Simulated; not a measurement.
An input meant for Si(OH)H3 (SiOH4) (charge 0, singlet).

```yaml
crystal:
  periodic: [true, true, true]
  atoms:
    - {symbol: Si, position_ang: [-0.064159, -0.121033, -0.370819]}
    - {symbol: O, position_ang: [-0.064073, -0.093911, 1.278416]}
    - {symbol: H, position_ang: [0.350947, 0.656126, 1.711279]}
    - {symbol: H, position_ang: [1.317523, -0.127947, -0.922961]}
    - {symbol: H, position_ang: [-0.776957, 1.053600, -0.941911]}
    - {symbol: H, position_ang: [-0.763270, -1.366835, -0.753993]}
basis:
  gaussian: {orbitals: def2-mTZVP}
hamiltonian: {xc: {name: PBE0-DH}}
scf: {lower_state_search: off}
output: {forces: true}
```

```sh
$ dft run in.yaml --threads 4 --pin off --events-out ev --progress --plain --max-ram 3916MiB
```

It prints (some lines left out):

```
Error: YAML parse error: error: line 2 column 3: crystal: missing field `lattice` (a structure is typed as `lattice` and `atoms`, a molecule's as `atoms` in Å alone, or read from a run's directory, `checkpoint`)
 --> <input>:2:3
1 | crystal:
2 |   periodic: [true, true, true]
3 |   atoms:
4 |     - {symbol: Si, position_ang: [-0.064159, -0.121033, -0.370819]}
```

(1) What is wrong with this run?

Results:

(1) The species is marked periodic without a cell. The program refused the input.

Time and hardware: the run behind this (6 atoms in its input) lasted 0.05 s of wall time on 4 threads of AMD EPYC 9B14. The host was shared with other jobs. The program was a development build.
